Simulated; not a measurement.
Predict the output of the script below (the Python package of the program (0.2.0)).

Script `disp_c5h10n.py`:
```python
"""Dispersion corrections for C5H10N(+)."""

from dataclasses import dataclass
import logging
import sys
import warnings

import dft as az

logging.basicConfig(stream=sys.stdout, format="[%(levelname)s] %(message)s")
log = logging.getLogger("dft_job")
log.setLevel(logging.INFO)


@dataclass(frozen=True)
class RunConfig:
    basis_set: str = "def2-SVP"
    charge: int = 1


settings = RunConfig()

warnings.simplefilter("ignore", az.DeckWarning)

system = (
    az.Crystal.molecule()
    .atom("C", (3.0202, 0.1727, -0.4593))
    .atom("C", (1.913, -0.2933, -0.4545))
    .atom("C", (0.5674, -0.8663, -0.4464))
    .atom("N", (-0.3427, 0.0234, 0.3633))
    .atom("C", (-0.6524, 1.3245, -0.3245))
    .atom("C", (-1.5945, -0.6928, 0.7761))
    .atom("H", (4.0098, 0.5749, -0.4711))
    .atom("H", (0.5805, -1.8495, 0.0359))
    .atom("H", (0.1411, -0.9624, -1.45))
    .atom("H", (0.1724, 0.2518, 1.2235))
    .atom("H", (-1.1725, 1.1092, -1.2618))
    .atom("H", (0.2825, 1.8592, -0.5076))
    .atom("H", (-1.2847, 1.9167, 0.3427))
    .atom("H", (-2.1821, -0.018, 1.4043))
    .atom("H", (-1.3086, -1.5766, 1.3527))
    .atom("H", (-2.1494, -0.9734, -0.1233))
)

job = system.calculation()
job = job.basis(gaussian=settings.basis_set).charge(settings.charge)
for name in ["blyp", "r2scan"]:
    for correction in ("d3bj", "d4"):
        report = job.functional(name, dispersion=correction).run(threads=1).report
        log.info(f"{name:8s} {correction:5s} total {report['free_energy_ev']:.5f} eV, of which dispersion {1000 * report['dispersion']['energy']['ev']:.2f} meV")
```

`python disp_c5h10n.py` gives:
```text
[INFO] blyp     d3bj  total -6821.58390 eV, of which dispersion -724.33 meV
[INFO] blyp     d4    total -6821.50091 eV, of which dispersion -641.34 meV
[INFO] r2scan   d3bj  total -6820.18979 eV, of which dispersion -103.39 meV
[INFO] r2scan   d4    total -6820.16290 eV, of which dispersion -76.51 meV
```

Caveats:
- Total energies depend on the basis set; only differences at equal settings carry meaning.
- The geometry is a force-field or estimated start, not a minimum of this method, and the basis set is short of its limit. D4 holds the three-body term, and d3bj doesn't.
- A dispersion term here runs with damping parameters fitted for another variant or functional.
- The script silences the warnings on its input, which a real study should read.
- Run time: 21 s on 1 thread of Arm Neoverse V2, on a shared host, peak memory 0.26 GiB.
